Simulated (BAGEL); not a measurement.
# B3LYP/6-31G(d) (density fitting with qzvpp-jkfit, spherical functions) run of C3H5S− (SMILES C/C=C\[S-])

What is the energy change on altering one bond length of C3H5S− at B3LYP/6-31G* (density fitting with qzvpp-jkfit, spherical functions)? 

The results are computed with BAGEL 1.2.2.

2 further runs of the same task are left out: 2 set aside as unsound or not needed. Runs told in other sessions of the task aren't counted.

### Step 1. Starting point

The species is C3H5S− (9 atoms), meant as a singlet with charge -1. SMILES: `C/C=C\[S-]`. The coordinates come from a GFN2-xTB relaxation.

Bond lengths: C1–C2 1.500 Å, C2–C3 1.343 Å, C3–S4 1.706 Å, C1–H5 1.093 Å, C1–H6 1.094 Å, C1–H7 1.092 Å, C2–H8 1.087 Å, C3–H9 1.094 Å. Some angles: C1–C2–C3 122.8°, C2–C3–S4 126.7°, C1–C2–H8 117.3°, C3–C2–H8 119.9°, C2–C1–H5 110.6°, C2–C1–H6 110.7°, C2–C1–H7 111.4°, C2–C3–H9 118.2°, S4–C3–H9 115.1°, H5–C1–H6 106.5°.

### Step 2. The energy at B3LYP/6-31G(d) (density fitting with qzvpp-jkfit, spherical functions)

File input.json:

```json
{ "bagel" : [

{
  "title" : "molecule",
  "basis" : "6-31gs.json",
  "df_basis" : "qzvpp-jkfit",
  "angstrom" : "true",
  "geometry" : [
    { "atom" : "C", "xyz" : [      -0.024810,       0.977890,      -0.594420 ] },
    { "atom" : "C", "xyz" : [       0.582860,      -0.195150,       0.116670 ] },
    { "atom" : "C", "xyz" : [      -0.153720,      -1.153650,       0.701210 ] },
    { "atom" : "S", "xyz" : [      -1.856250,      -1.238310,       0.756600 ] },
    { "atom" : "H", "xyz" : [      -0.673770,       0.640950,      -1.407330 ] },
    { "atom" : "H", "xyz" : [      -0.653960,       1.558410,       0.086230 ] },
    { "atom" : "H", "xyz" : [       0.742920,       1.635550,      -1.008010 ] },
    { "atom" : "H", "xyz" : [       1.668020,      -0.250310,       0.148670 ] },
    { "atom" : "H", "xyz" : [       0.368710,      -1.975370,       1.200380 ] }
  ]
},

{ "title" : "ks", "xc_func" : "b3lyp", "charge" : -1 },

{ "title" : "print", "file" : "orbitals.molden", "orbitals" : "true" }

]}
```

The basis set 6-31G* is read from a file made from the Basis Set Exchange's data (not shown).

The run is started by

```console
$ BAGEL_NUM_THREADS=1 BAGEL input.json > input.out
```

What it wrote:

```text
* using 1 threads per process

  ===============================================================
  ===============================================================

  *** Geometry ***

  { "atom" : "C", "xyz" : [     -0.046884,      1.847944,     -1.123291 ] },
  { "atom" : "C", "xyz" : [      1.101446,     -0.368780,      0.220474 ] },
  { "atom" : "C", "xyz" : [     -0.290489,     -2.180083,      1.325095 ] },
  { "atom" : "S", "xyz" : [     -3.507804,     -2.340067,      1.429767 ] },
  { "atom" : "H", "xyz" : [     -1.273241,      1.211220,     -2.659468 ] },
  { "atom" : "H", "xyz" : [     -1.235805,      2.944968,      0.162951 ] },
  { "atom" : "H", "xyz" : [      1.403915,      3.090742,     -1.904863 ] },
  { "atom" : "H", "xyz" : [      3.152101,     -0.473017,      0.280946 ] },
  { "atom" : "H", "xyz" : [      0.696761,     -3.732908,      2.268389 ] },

  Number of auxiliary basis functions:      443

  Since a DF basis is specified, we compute 2- and 3-index integrals:
    o Being stored without compression. Storage requirement is 0.017 GB

  Number of basis functions:       70
  Number of electrons      :       39

    * METHOD: MOLECULE                             0.17

  *** Kohn-Sham DFT ***

    * Removing 16832 points whose weight is below 1.00e-10
    * Grid points: 117322

  === Nuclear Repulsion ===
   141.7933846899

       - DIIS with orbital gradients will be used.

  === KS iteration (b3lyp / 6-31gs.json) ===
      0       -469.42461182          0.16805663           0.28
      1       -349.54669036          0.23627688           0.26
      2       -406.97406703          0.15452296           0.26
      3       -478.70449591          0.16794176           0.28
      4       -498.48222284          0.10959509           0.27
      5       -504.78166809          0.11658202           0.28
      6       -505.06377796          0.10305524           0.27
      7       -503.78226764          0.11037805           0.28
      8       -455.27649102          0.18958935           0.28
      9       -512.99726825          0.07984895           0.29
     10       -515.31297098          0.01996069           0.28
     11       -515.19666772          0.02549894           0.29
     12       -515.51746403          0.00266061           0.27
     13       -515.51984282          0.00133371           0.28
     14       -515.52059516          0.00029301           0.26
     15       -515.52066631          0.00007475           0.25
     16       -515.52066865          0.00003543           0.27
     17       -515.52066925          0.00000851           0.26
     18       -515.52066927          0.00000223           0.24
     19       -515.52066928          0.00000083           0.26
     20       -515.52066928          0.00000014           0.25
     21       -515.52066928          0.00000011           0.26
     22       -515.52066928          0.00000002           0.26
     23       -515.52066928          0.00000001           0.25
    * SCF iteration converged.

    * Permanent dipole moment:
           (   -1.255504,    -0.745724,     0.455866) a.u.

    * METHOD: KS                                   6.90

    * METHOD: PRINT                                0.01

  ===============================================================
```

It took 7.5 s on 1 thread of Arm Neoverse V2, shared host; peak memory 0.4 GiB.

### Step 3. The distorted shape

File calc.json:

```json
{ "bagel": [

{
  "title": "molecule",
  "basis": "6-31gs.json",
  "df_basis": "qzvpp-jkfit",
  "angstrom": true,
  "geometry": [
    { "atom": "C", "xyz": [      -0.892980,       1.022020,      -0.620021 ] },
    { "atom": "C", "xyz": [      -0.285310,      -0.151020,       0.091069 ] },
    { "atom": "C", "xyz": [      -1.021890,      -1.109520,       0.675609 ] },
    { "atom": "S", "xyz": [      -2.724420,      -1.194180,       0.730999 ] },
    { "atom": "H", "xyz": [      -1.541940,       0.685080,      -1.432931 ] },
    { "atom": "H", "xyz": [      -1.522130,       1.602540,       0.060629 ] },
    { "atom": "H", "xyz": [      -0.125250,       1.679680,      -1.033611 ] },
    { "atom": "H", "xyz": [       1.668020,      -0.250310,       0.148670 ] },
    { "atom": "H", "xyz": [      -0.499460,      -1.931240,       1.174779 ] }
  ]
},

{
  "title": "ks",
  "xc_func": "b3lyp",
  "charge": -1
},

{
  "title": "print",
  "file": "orbitals.molden",
  "orbitals": true
}

]}
```

The basis set 6-31G* is read from a file made from the Basis Set Exchange's data (not shown).

The run is started by

```console
$ BAGEL_NUM_THREADS=1 BAGEL calc.json > calc.out
```

What it wrote:

```text
* using 1 threads per process

  ===============================================================
  ===============================================================

  *** Geometry ***

  { "atom" : "C", "xyz" : [     -1.687488,      1.931338,     -1.171670 ] },
  { "atom" : "C", "xyz" : [     -0.539158,     -0.285386,      0.172095 ] },
  { "atom" : "C", "xyz" : [     -1.931092,     -2.096689,      1.276716 ] },
  { "atom" : "S", "xyz" : [     -5.148408,     -2.256673,      1.381388 ] },
  { "atom" : "H", "xyz" : [     -2.913844,      1.294614,     -2.707847 ] },
  { "atom" : "H", "xyz" : [     -2.876409,      3.028362,      0.114572 ] },
  { "atom" : "H", "xyz" : [     -0.236688,      3.174135,     -1.953242 ] },
  { "atom" : "H", "xyz" : [      3.152101,     -0.473017,      0.280946 ] },
  { "atom" : "H", "xyz" : [     -0.943843,     -3.649515,      2.220011 ] },

  Number of auxiliary basis functions:      443

  Since a DF basis is specified, we compute 2- and 3-index integrals:
    o Being stored without compression. Storage requirement is 0.017 GB

  Number of basis functions:       70
  Number of electrons      :       39

    * METHOD: MOLECULE                             0.17

  *** Kohn-Sham DFT ***

    * Removing 15967 points whose weight is below 1.00e-10
    * Grid points: 118187

  === Nuclear Repulsion ===
   139.1726587033

       - DIIS with orbital gradients will be used.

  === KS iteration (b3lyp / 6-31gs.json) ===
      0       -468.33574948          0.16422510           0.30
      1       -350.25363205          0.24718097           0.29
      2       -407.71045021          0.15332055           0.29
      3       -478.66286004          0.15589492           0.28
      4       -499.73836596          0.10676870           0.28
      5       -505.26189688          0.11960859           0.28
      6       -506.11221945          0.10475248           0.29
      7       -504.44498653          0.11267268           0.29
      8       -454.30564163          0.17294287           0.28
      9       -514.74174267          0.03977124           0.28
     10       -514.97284907          0.03060505           0.28
     11       -515.36898210          0.00985007           0.28
     12       -515.39761581          0.00409538           0.29
     13       -515.40556715          0.00135379           0.28
     14       -515.40701345          0.00014883           0.27
     15       -515.40701741          0.00011133           0.27
     16       -515.40702338          0.00002210           0.28
     17       -515.40702353          0.00000978           0.28
     18       -515.40702359          0.00000365           0.28
     19       -515.40702359          0.00000307           0.28
     20       -515.40702360          0.00000058           0.28
     21       -515.40702360          0.00000034           0.28
     22       -515.40702360          0.00000011           0.28
     23       -515.40702360          0.00000006           0.28
     24       -515.40702360          0.00000001           0.28
     25       -515.40702360          0.00000001           0.28
     26       -515.40702360          0.00000001           0.28
    * SCF iteration converged.

    * Permanent dipole moment:
           (   -0.208864,    -0.730420,     0.444984) a.u.

    * METHOD: KS                                   8.10

    * METHOD: PRINT                                0.01

  ===============================================================
```

Run time: 8.7 s. Hardware: 1 thread of Arm Neoverse V2, shared host; peak memory 0.4 GiB.

### Step 4. What came out

At B3LYP/6-31G* (density fitting with qzvpp-jkfit, spherical functions):

```
                                                              quantity          value
                                             first shape: total energy  -515.52067 Eh
                                              first shape: HOMO energy        0.82 eV
                                              first shape: LUMO energy        6.31 eV
    first shape: HOMO–LUMO gap (to an unbound level, set by the basis)        5.49 eV
                                         distorted shape: total energy  -515.40702 Eh
                                          distorted shape: HOMO energy        0.30 eV
                                          distorted shape: LUMO energy        3.23 eV
distorted shape: HOMO–LUMO gap (to an unbound level, set by the basis)        2.93 eV
     energy change with the C2–H8 bond stretched from 1.087 to 1.957 Å       3.092 eV
```

With the C2–H8 bond stretched from 1.087 to 1.957 Å the energy rises by 3.09 eV (298 kJ/mol). The first shape isn't relaxed at this level, so the change isn't measured from a minimum. The HOMO (first shape) lies at positive energy, 0.82 eV, from the functional's self-interaction, a short basis or an electron that isn't bound; only total energies against the neutral tell. The HOMO (distorted shape) lies at positive energy, 0.30 eV, from the functional's self-interaction, a short basis or an electron that isn't bound; only total energies against the neutral tell.
